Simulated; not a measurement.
Gas-phase enthalpy of formation at 298 K, by the atomisation route, of CC(C)CN (SMILES; C4H11N). Each molecule is optimised on its own at B3LYP-D3(BJ)/def2-TZVP, one conformer each, not searched for the lowest. Cores are frozen in the correlated levels unless marked. UHF or UKS for open shells. No spin-orbit coupling. No relativistic terms. CBS marks a two-point X^-3 extrapolation of the correlation energy; Hartree-Fock from the larger set. Thermal terms are rigid-rotor harmonic-oscillator values from B3LYP-D3(BJ) frequencies at 298.15 K and 1 atm. 1 Eh = 627.5095 kcal/mol.

```tsv
species	count	E, CCSD(T)/CBS(cc-pVTZ,cc-pVQZ) (Eh)	E, PBE/def2-TZVPD (Eh)	measured ΔHf at 0 K (kcal/mol)	H(298) - H(0) of the element (kcal/mol)
CC(C)CN	1	-213.52407	-213.58030	-	-
C atom	4	-37.78949	-37.79605	169.98	0.25
H atom	11	-0.49995	-0.49962	51.63	1.01
N atom	1	-54.52999	-54.53224	112.53	1.04
```

Molecule: zero-point energy 93.44, H(298) - H(0) 4.94 kcal/mol. The route leaves out scalar relativity and anharmonic zero-point terms, the atoms' spin-orbit terms, and in the frozen-core level the core correlation. Atomic data: G2/97 table in ASE.

Measured: -23.6 kcal/mol (CRC Handbook, as tabulated in the package chemicals). This is an older compilation, not checked against later work.

Work out De, D0 and ΔHf at 0 and 298 K at both levels, and their errors against the measured value.


The atoms' values sum to 1360.38 (0 K) and 13.15 (thermal), in kcal/mol.
- CCSD(T)/CBS(cc-pVTZ,cc-pVQZ): De = 1466.28; D0 = 1466.28 - 93.44 = 1372.84; ΔHf(0 K) = 1360.38 - 1372.84 = -12.46; ΔHf(298 K) = -12.46 + 4.94 - 13.15 = -20.67; error +2.9.
- PBE/def2-TZVPD: De = 1485.97; D0 = 1485.97 - 93.44 = 1392.53; ΔHf(0 K) = 1360.38 - 1392.53 = -32.15; ΔHf(298 K) = -32.15 + 4.94 - 13.15 = -40.36; error -16.8.
